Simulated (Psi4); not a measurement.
# C5H6 (2-methyl-1-buten-3-yne): CCSD/def2-SVP

What is the energy change on altering one bond length of C5H6 (2-methyl-1-buten-3-yne) at CCSD/def2-SVP? Input form: a Python script.

The calculation is run with Psi4 1.11.

1 further run of the same task is left out (set aside as unsound or not needed).

## (1) The molecule

C5H6 has 11 atoms, charge 0, and is taken as a singlet. As SMILES, `C#CC(=C)C`. The shape is that of a PBE0-D4/def2-TZVP optimisation.

Bond lengths: C1–C2 1.203 Å, C2–C3 1.426 Å, C3–C4 1.335 Å, C3–C5 1.500 Å, C1–H6 1.064 Å, C4–H7 1.084 Å, C4–H8 1.082 Å, C5–H9 1.093 Å, C5–H10 1.093 Å, C5–H11 1.090 Å. Some angles: C1–C2–C3 177.6°, C2–C3–C4 120.8°, C2–C3–C5 116.1°, C4–C3–C5 123.1°, C2–C1–H6 179.2°, C3–C4–H7 120.7°, C3–C4–H8 121.4°, C3–C5–H9 110.6°, C3–C5–H10 110.6°, C3–C5–H11 110.8°.

## (2) The energy at CCSD/def2-SVP

File c5h6.py:

```python
import psi4

psi4.set_memory('1600 MB')
psi4.set_num_threads(1)
psi4.core.set_output_file('output.dat', False)

geom = psi4.geometry("""
C     -1.345100     1.765600     1.023600
C     -0.786700     0.836000     0.502900
C     -0.073000    -0.237900    -0.105500
C     -0.718400    -1.309500    -0.570900
C      1.416500    -0.080200    -0.182900
H     -1.852900     2.580700     1.482100
H     -0.174900    -2.125300    -1.033200
H     -1.795300    -1.393800    -0.500600
H      1.842600     0.040200     0.816500
H      1.678700     0.815000    -0.752400
H      1.874100    -0.947800    -0.659100
units angstrom
symmetry c1
""")

psi4.set_options({
    'puream': True,
    'e_convergence': 1e-09,
    'd_convergence': 1e-08,
    'scf_type': 'pk',
    'num_frozen_docc': 5,
})

E = psi4.energy('ccsd/def2-SVP')
print('E =', round(E, 9))
for k, v in sorted(psi4.core.scalar_variables().items()):
    print(f'{k:45s} {v:18.10f}')
```

On the command line:

```sh
$ python c5h6.py
```

output.dat:

```text
[...]
  Running in c1 symmetry.
[...]
  Nuclear repulsion =  143.477209785200586
[...]
  Multiplicity = 1
[...]
  Nalpha       = 18
  Nbeta        = 18
[...]
    Number of basis functions: 100
[...]
   @RHF iter   1:  -192.50516000675998   -9.05381e-01   3.76471e-03 DIIS/ADIIS
[...]
   @RHF iter  13:  -192.60716705896743   -2.22258e-11   8.15188e-09 DIIS
[...]
    Orbital Energies [Eh]
    ---------------------
    Doubly Occupied:
       1A    -11.262404     2A    -11.240833     3A    -11.238853
       4A    -11.235181     5A    -11.233745     6A     -1.102500
       7A     -0.998424     8A     -0.936677     9A     -0.815128
      10A     -0.705452    11A     -0.660764    12A     -0.612707
      13A     -0.581445    14A     -0.545074    15A     -0.523871
      16A     -0.447166    17A     -0.396166    18A     -0.338424
[...]
  @RHF Final Energy:  -192.60716705896743
   => Energetics <=
    Nuclear Repulsion Energy =            143.4772097852005857
    One-Electron Energy =                -542.4191250100898287
    Two-Electron Energy =                 206.3347481659218374
    Total Energy =                       -192.6071670589674341
[...]
 Multipole Moments:
 ------------------------------------------------------------------------------------
     Multipole            Electronic (a.u.)      Nuclear  (a.u.)        Total (a.u.)
 ------------------------------------------------------------------------------------
 L = 1.  Multiply by 2.5417464519 to convert [e a0] to [Debye]
 Dipole X            :         -2.7247997            2.8788299            0.1540302
 Dipole Y            :          1.7922743           -1.8734358           -0.0811615
 Dipole Z            :          1.1760017           -1.2326114           -0.0566098
 Magnitude           :                                                    0.1830769
[...]
      * MP2 total energy                      = -193.264804073574368
[...]
      * CCSD total energy                     = -193.309455651585637
```

The script printed:

```text
E = -193.309455652
CC D1 DIAGNOSTIC                                    0.0322319557
CC D2 DIAGNOSTIC                                    0.1998136597
CC NEW D1 DIAGNOSTIC                                0.0322319557
CC T1 DIAGNOSTIC                                    0.0113391478
CCSD CORRELATION ENERGY                            -0.7022885926
CCSD DOUBLES ENERGY                                -0.7022885926
CCSD ITERATIONS                                    16.0000000000
CCSD OPPOSITE-SPIN CORRELATION ENERGY              -0.5608999721
CCSD SAME-SPIN CORRELATION ENERGY                  -0.1413886205
CCSD SINGLES ENERGY                                 0.0000000000
CCSD TOTAL ENERGY                                -193.3094556516
CURRENT CORRELATION ENERGY                         -0.7022885926
CURRENT ENERGY                                   -193.3094556516
CURRENT REFERENCE ENERGY                         -192.6071670590
DD SOLVATION ENERGY                                 0.0000000000
HF KINETIC ENERGY                                 191.5967432733
HF POTENTIAL ENERGY                              -384.2039103322
HF TOTAL ENERGY                                  -192.6071670590
HF VIRIAL RATIO                                     2.0052737002
MP2 CORRELATION ENERGY                             -0.6576370146
MP2 DOUBLES ENERGY                                 -0.6576370146
MP2 OPPOSITE-SPIN CORRELATION ENERGY               -0.4986363383
MP2 SAME-SPIN CORRELATION ENERGY                   -0.1590006763
MP2 SINGLES ENERGY                                 -0.0000000000
MP2 TOTAL ENERGY                                 -193.2648040736
NUCLEAR REPULSION ENERGY                          143.4772097852
ONE-ELECTRON ENERGY                              -542.4191250101
PCM POLARIZATION ENERGY                             0.0000000000
PE ENERGY                                           0.0000000000
SCF ITERATION ENERGY                             -192.6071670590
SCF ITERATIONS                                     13.0000000000
SCF TOTAL ENERGY                                 -192.6071670590
TWO-ELECTRON ENERGY                               206.3347481659
```

Run time: 25 s. Hardware: 1 thread of Intel Xeon 6975P-C (Granite Rapids), shared host; peak memory 0.86 GiB.

## (3) The distorted shape, same level

File job.py:

```python
import psi4

psi4.set_memory('1600 MB')
psi4.set_num_threads(1)
psi4.set_output_file('c5h6.out', False)

molecule = psi4.geometry("""
0 1
C     -1.701933     2.302525     1.327786
C     -1.143533     1.372925     0.807086
C     -0.073000    -0.237900    -0.105500
C     -0.718400    -1.309500    -0.570900
C      1.416500    -0.080200    -0.182900
H     -2.209733     3.117625     1.786286
H     -0.174900    -2.125300    -1.033200
H     -1.795300    -1.393800    -0.500600
H      1.842600     0.040200     0.816500
H      1.678700     0.815000    -0.752400
H      1.874100    -0.947800    -0.659100
units angstrom
symmetry c1
""")

options = {'basis': 'def2-SVP', 'puream': True, 'e_convergence': 1e-09, 'd_convergence': 1e-08, 'scf_type': 'pk', 'num_frozen_docc': 5}
psi4.set_options(options)

result = psi4.energy("ccsd")
print('E =', round(result, 9))
for k, v in sorted(psi4.core.scalar_variables().items()):
    print(f'{k:45s} {v:18.10f}')
```

On the command line:

```sh
$ python job.py
```

c5h6.out:

```text
[...]
  Running in c1 symmetry.
[...]
  Nuclear repulsion =  130.721473144897374
[...]
  Multiplicity = 1
[...]
  Nalpha       = 18
  Nbeta        = 18
[...]
    Number of basis functions: 100
[...]
   @RHF iter   1:  -192.37062688223341   -1.46791e+00   4.09795e-03 DIIS/ADIIS
[...]
   @RHF iter  14:  -192.48345751724267   -5.03064e-12   4.56352e-09 DIIS
[...]
    Orbital Energies [Eh]
    ---------------------
    Doubly Occupied:
       1A    -11.341581     2A    -11.264051     3A    -11.258109
       4A    -11.247920     5A    -11.215690     6A     -1.083956
       7A     -0.984023     8A     -0.954235     9A     -0.744673
      10A     -0.698647    11A     -0.643785    12A     -0.616696
      13A     -0.593667    14A     -0.551196    15A     -0.465824
      16A     -0.406419    17A     -0.384117    18A     -0.374897
[...]
  @RHF Final Energy:  -192.48345751724267
   => Energetics <=
    Nuclear Repulsion Energy =            130.7214731448973737
    One-Electron Energy =                -516.7508885229574389
    Two-Electron Energy =                 193.5459578608174240
    Total Energy =                       -192.4834575172426696
[...]
 Multipole Moments:
 ------------------------------------------------------------------------------------
     Multipole            Electronic (a.u.)      Nuclear  (a.u.)        Total (a.u.)
 ------------------------------------------------------------------------------------
 L = 1.  Multiply by 2.5417464519 to convert [e a0] to [Debye]
 Dipole X            :         -2.7272962            3.3042800            0.5769838
 Dipole Y            :          1.8180224           -2.5136087           -0.6955863
 Dipole Z            :          1.1891037           -1.5952908           -0.4061871
 Magnitude           :                                                    0.9908273
[...]
      * MP2 total energy                      = -193.147649831244024
[...]
      * CCSD total energy                     = -193.197856897420138
```

The script printed:

```text
E = -193.197856897
CC D1 DIAGNOSTIC                                    0.0511039251
CC D2 DIAGNOSTIC                                    0.2065097371
CC NEW D1 DIAGNOSTIC                                0.0511039251
CC T1 DIAGNOSTIC                                    0.0151447924
CCSD CORRELATION ENERGY                            -0.7143993802
CCSD DOUBLES ENERGY                                -0.7143993802
CCSD ITERATIONS                                    17.0000000000
CCSD OPPOSITE-SPIN CORRELATION ENERGY              -0.5783795442
CCSD SAME-SPIN CORRELATION ENERGY                  -0.1360198360
CCSD SINGLES ENERGY                                 0.0000000000
CCSD TOTAL ENERGY                                -193.1978568974
CURRENT CORRELATION ENERGY                         -0.7143993802
CURRENT ENERGY                                   -193.1978568974
CURRENT REFERENCE ENERGY                         -192.4834575172
DD SOLVATION ENERGY                                 0.0000000000
HF KINETIC ENERGY                                 190.9128303468
HF POTENTIAL ENERGY                              -383.3962878640
HF TOTAL ENERGY                                  -192.4834575172
HF VIRIAL RATIO                                     2.0082269336
MP2 CORRELATION ENERGY                             -0.6641923140
MP2 DOUBLES ENERGY                                 -0.6641923140
MP2 OPPOSITE-SPIN CORRELATION ENERGY               -0.5078719161
MP2 SAME-SPIN CORRELATION ENERGY                   -0.1563203979
MP2 SINGLES ENERGY                                 -0.0000000000
MP2 TOTAL ENERGY                                 -193.1476498312
NUCLEAR REPULSION ENERGY                          130.7214731449
ONE-ELECTRON ENERGY                              -516.7508885230
PCM POLARIZATION ENERGY                             0.0000000000
PE ENERGY                                           0.0000000000
SCF ITERATION ENERGY                             -192.4834575172
SCF ITERATIONS                                     14.0000000000
SCF TOTAL ENERGY                                 -192.4834575172
TWO-ELECTRON ENERGY                               193.5459578608
```

It took 27 s on 1 thread of Intel Xeon 6975P-C (Granite Rapids), shared host; peak memory 0.87 GiB.

## (4) Summary of results

At CCSD/def2-SVP, 5 core orbitals frozen:

```
                                                         quantity          value
                                        first shape: total energy  -193.30946 Eh
                 first shape: HOMO energy (Hartree–Fock orbitals)       -9.21 eV
                 first shape: LUMO energy (Hartree–Fock orbitals)        3.31 eV
               first shape: HOMO–LUMO gap (Hartree–Fock orbitals)       12.52 eV
         first shape: correlation energy (5 core orbitals frozen)     -702.3 mEh
                                       first shape: T1 diagnostic          0.011
                                    distorted shape: total energy  -193.19786 Eh
             distorted shape: HOMO energy (Hartree–Fock orbitals)      -10.20 eV
             distorted shape: LUMO energy (Hartree–Fock orbitals)        2.95 eV
           distorted shape: HOMO–LUMO gap (Hartree–Fock orbitals)       13.15 eV
     distorted shape: correlation energy (5 core orbitals frozen)     -714.4 mEh
                                   distorted shape: T1 diagnostic          0.015
energy change with the C2–C3 bond stretched from 1.426 to 2.139 Å       3.037 eV
```

With the C2–C3 bond stretched from 1.426 to 2.139 Å the energy rises by 3.04 eV (70 kcal/mol). The first shape isn't relaxed at this level, so the change isn't measured from a minimum.
